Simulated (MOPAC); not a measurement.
**One shape, several levels: C2HCl2F (SMILES F/C(Cl)=C\Cl)**

Aim: a comparison of 4 runs (MNDO, PM6, PM6-D3H4, PM7) of C2HCl2F. 

The calculation is run with MOPAC 23.2.5.

5 further runs of the same task are left out: 1 that didn't finish, 4 set aside as unsound or not needed.

## 1. The molecule

C2HCl2F has 6 atoms, charge 0, and is taken as a singlet. As SMILES, `F/C(Cl)=C\Cl`. The coordinates come from a GFN2-xTB relaxation.

Bond lengths: F1–C2 1.332 Å, C2–Cl3 1.712 Å, C2–C4 1.328 Å, C4–Cl5 1.712 Å, C4–H6 1.076 Å. Angles: F1–C2–Cl3 113.2°, F1–C2–C4 123.3°, Cl3–C2–C4 123.6°, C2–C4–Cl5 122.6°, C2–C4–H6 121.3°, Cl5–C4–H6 116.1°.

## 2. Energy and forces at MNDO (run 1)

The input, c2hcl2f.mop:

```
MNDO 1SCF BONDS DISP GRADIENTS AUX(PRECISION=6) THREADS=1
C2HCl2F

F 0.348850 1 -1.453280 1 -0.886360 1
C 0.270440 1 -0.562230 1 0.101120 1
Cl 0.956130 1 -1.120330 1 1.567750 1
C -0.283340 1 0.635940 1 -0.041140 1
Cl -0.962500 1 1.168130 1 -1.520210 1
H -0.329590 1 1.331780 1 0.778840 1
```

Run with:

```console
$ mopac c2hcl2f.mop
```

c2hcl2f.out:

```text
MOPAC v23.2.5
MNDO CALCULATION RESULTS
[...]
           Empirical Formula: C2 H F Cl2  =     6 atoms
      MOLECULAR POINT GROUP   :   Cs
[...]
     SCF FIELD WAS ACHIEVED
[...]
                              SUM =        -42.63502 KCAL/MOL = FINAL HEAT OF FORMATION
          TOTAL ENERGY            =      -1458.08917 EV
          ELECTRONIC ENERGY       =      -3510.25561 EV
          CORE-CORE REPULSION     =       2052.16643 EV
          COSMO AREA              =        118.77 SQUARE ANGSTROMS
          COSMO VOLUME            =        105.28 CUBIC ANGSTROMS
          GRADIENT NORM           =         92.04781          =       37.57836 PER ATOM
          IONIZATION POTENTIAL    =         10.655438 EV
          HOMO LUMO ENERGIES (EV) =        -10.655 -0.478
          NO. OF FILLED LEVELS    =         15
          MOLECULAR WEIGHT        =        114.9343         POINT GROUP:  Cs
[...]
                             CARTESIAN COORDINATES
   1    F        0.348850000    -1.453280000    -0.886360000
   2    C        0.270440000    -0.562230000     0.101120000
   3   Cl        0.956130000    -1.120330000     1.567750000
   4    C       -0.283340000     0.635940000    -0.041140000
   5   Cl       -0.962500000     1.168130000    -1.520210000
   6    H       -0.329590000     1.331780000     0.778840000
           Empirical Formula: C2 H F Cl2  =     6 atoms
      MOLECULAR POINT GROUP   :   Cs
[...]
              NET ATOMIC CHARGES AND DIPOLE CONTRIBUTIONS
  ATOM NO.   TYPE          CHARGE      No. of ELECS.   s-Pop       p-Pop
    1          F          -0.152959        7.1530     1.88232     5.27064
    2          C           0.173670        3.8263     1.17580     2.65053
    3         Cl          -0.043382        7.0434     1.98068     5.06270
    4          C          -0.035400        4.0354     1.21642     2.81898
    5         Cl          -0.050392        7.0504     1.97992     5.07047
    6          H           0.108463        0.8915     0.89154
 DIPOLE           X         Y         Z       TOTAL
 POINT-CHG.    -0.120     1.135     1.190     1.649
 HYBRID         0.032    -0.013     0.086     0.092
 SUM           -0.089     1.122     1.275     1.701
[...]
 * JOB ENDED NORMALLY *
[...]
```

It took 0.04 s on 1 thread of Arm Neoverse N1, shared host.

## 3. Energy and forces at PM6 (run 2)

The input, calc.mop:

```
PM6 1SCF BONDS GRADIENTS DISP AUX(PRECISION=6) THREADS=1
C2HCl2F, PM6

F      0.348850 1    -1.453280 1    -0.886360 1
C      0.270440 1    -0.562230 1     0.101120 1
Cl     0.956130 1    -1.120330 1     1.567750 1
C     -0.283340 1     0.635940 1    -0.041140 1
Cl    -0.962500 1     1.168130 1    -1.520210 1
H     -0.329590 1     1.331780 1     0.778840 1
```

Run with:

```console
$ mopac calc.mop
```

calc.out:

```text
MOPAC v23.2.5
PM6 CALCULATION RESULTS
[...]
           Empirical Formula: C2 H F Cl2  =     6 atoms
      MOLECULAR POINT GROUP   :   Cs
[...]
     SCF FIELD WAS ACHIEVED
[...]
                              SUM =        -47.36547 KCAL/MOL = FINAL HEAT OF FORMATION
          TOTAL ENERGY            =      -1238.09415 EV
          ELECTRONIC ENERGY       =      -3241.90278 EV
          CORE-CORE REPULSION     =       2003.80863 EV
          COSMO AREA              =        118.77 SQUARE ANGSTROMS
          COSMO VOLUME            =        105.28 CUBIC ANGSTROMS
          GRADIENT NORM           =         26.74235          =       10.91752 PER ATOM
          IONIZATION POTENTIAL    =         10.091245 EV
          HOMO LUMO ENERGIES (EV) =        -10.091 -0.399
          NO. OF FILLED LEVELS    =         15
          MOLECULAR WEIGHT        =        114.9343         POINT GROUP:  Cs
[...]
                             CARTESIAN COORDINATES
   1    F        0.348850000    -1.453280000    -0.886360000
   2    C        0.270440000    -0.562230000     0.101120000
   3   Cl        0.956130000    -1.120330000     1.567750000
   4    C       -0.283340000     0.635940000    -0.041140000
   5   Cl       -0.962500000     1.168130000    -1.520210000
   6    H       -0.329590000     1.331780000     0.778840000
           Empirical Formula: C2 H F Cl2  =     6 atoms
      MOLECULAR POINT GROUP   :   Cs
[...]
              NET ATOMIC CHARGES AND DIPOLE CONTRIBUTIONS
  ATOM NO.   TYPE          CHARGE      No. of ELECS.   s-Pop       p-Pop       d-Pop
    1          F          -0.095262        7.0953     1.96986     5.12540
    2          C           0.157712        3.8423     1.12492     2.71737
    3         Cl          -0.026062        7.0261     1.98986     5.02922     0.00698
    4          C          -0.234695        4.2347     1.12194     3.11276
    5         Cl          -0.006570        7.0066     1.98841     5.01155     0.00661
    6          H           0.204876        0.7951     0.79512
 DIPOLE           X         Y         Z       TOTAL
 POINT-CHG.    -0.049     0.936     1.147     1.481
 HYBRID         0.072    -0.293    -0.171     0.347
 SUM            0.023     0.643     0.975     1.169
[...]
 * JOB ENDED NORMALLY *
[...]
```

It took 0.04 s on 1 thread of Arm Neoverse N1, shared host.

Run 3 isn't shown in full; the table further down has it.

## 4. Energy and forces at PM7 (run 4)

The input, job.mop:

```
PM7 1SCF DISP GRADIENTS BONDS AUX(PRECISION=9) THREADS=1
C2HCl2F, PM7

F 0.348850 1 -1.453280 1 -0.886360 1
C 0.270440 1 -0.562230 1 0.101120 1
Cl 0.956130 1 -1.120330 1 1.567750 1
C -0.283340 1 0.635940 1 -0.041140 1
Cl -0.962500 1 1.168130 1 -1.520210 1
H -0.329590 1 1.331780 1 0.778840 1
```

Run with:

```console
$ mopac job.mop
```

job.out:

```text
MOPAC v23.2.5
PM7 CALCULATION RESULTS
[...]
           Empirical Formula: C2 H F Cl2  =     6 atoms
      MOLECULAR POINT GROUP   :   Cs
[...]
     SCF FIELD WAS ACHIEVED
[...]
                              SUM =        -44.45455 KCAL/MOL = FINAL HEAT OF FORMATION
          TOTAL ENERGY            =      -1257.95454 EV
          ELECTRONIC ENERGY       =      -3261.50718 EV
          CORE-CORE REPULSION     =       2003.55263 EV
          COSMO AREA              =        118.77 SQUARE ANGSTROMS
          COSMO VOLUME            =        105.28 CUBIC ANGSTROMS
          GRADIENT NORM           =         46.17263          =       18.84990 PER ATOM
          IONIZATION POTENTIAL    =         10.427364 EV
          HOMO LUMO ENERGIES (EV) =        -10.427 -0.530
          NO. OF FILLED LEVELS    =         15
          MOLECULAR WEIGHT        =        114.9343         POINT GROUP:  Cs
[...]
                             CARTESIAN COORDINATES
   1    F        0.348850000    -1.453280000    -0.886360000
   2    C        0.270440000    -0.562230000     0.101120000
   3   Cl        0.956130000    -1.120330000     1.567750000
   4    C       -0.283340000     0.635940000    -0.041140000
   5   Cl       -0.962500000     1.168130000    -1.520210000
   6    H       -0.329590000     1.331780000     0.778840000
           Empirical Formula: C2 H F Cl2  =     6 atoms
      MOLECULAR POINT GROUP   :   Cs
[...]
              NET ATOMIC CHARGES AND DIPOLE CONTRIBUTIONS
  ATOM NO.   TYPE          CHARGE      No. of ELECS.   s-Pop       p-Pop       d-Pop
    1          F          -0.114807        7.1148     1.96662     5.14818
    2          C           0.148889        3.8511     1.13228     2.71883
    3         Cl          -0.012180        7.0122     1.98320     5.02179     0.00719
    4          C          -0.218296        4.2183     1.11361     3.10469
    5         Cl          -0.001775        7.0018     1.98136     5.01441     0.00600
    6          H           0.198169        0.8018     0.80183
 DIPOLE           X         Y         Z       TOTAL
 POINT-CHG.    -0.063     1.056     1.267     1.650
 HYBRID         0.074    -0.335    -0.224     0.410
 SUM            0.011     0.721     1.043     1.268
[...]
 * JOB ENDED NORMALLY *
[...]
```

Wall time 0.04 s (1 thread of Arm Neoverse N1, shared host).

## 5. Overview of the runs

| run | level | heat of formation (kcal/mol) | dipole moment (D) | HOMO energy (eV) | LUMO energy (eV) | wall time |
| --- | --- | --- | --- | --- | --- | --- |
| 1 | MNDO | -42.64 | 1.70 | -10.65 | -0.48 | 0.04 s |
| 2 | PM6 | -47.36 | 1.17 | -10.09 | -0.40 | 0.04 s |
| 3 | PM6-D3H4 | -47.61 | 1.17 | -10.09 | -0.40 | 0.04 s |
| 4 | PM7 | -44.45 | 1.27 | -10.43 | -0.53 | 0.04 s |

## 6. Results

| quantity | value |
| --- | --- |
| run 4: total energy | -46.22898 Eh |
| run 4: dipole moment | 1.27 D |
| run 4: HOMO energy | -10.43 eV |
| run 4: LUMO energy | -0.53 eV |
| run 4: HOMO–LUMO gap | 9.90 eV |
| run 4: dispersion energy | -1.66 kJ/mol |
| run 4: heat of formation at this unrelaxed shape | -44.5 kcal/mol |
| run 4: largest force on an atom | 1.295 eV/Å |

What this shows: The dipole moment (its size) runs from 1.17 D (PM6) to 1.70 D (MNDO). The HOMO–LUMO gap runs from 9.69 eV (PM6) to 10.18 eV (MNDO). Force-field and semi-empirical energies have zeros of their own, so their totals don't compare. All runs together took 0.16 s, the longest 0.04 s.
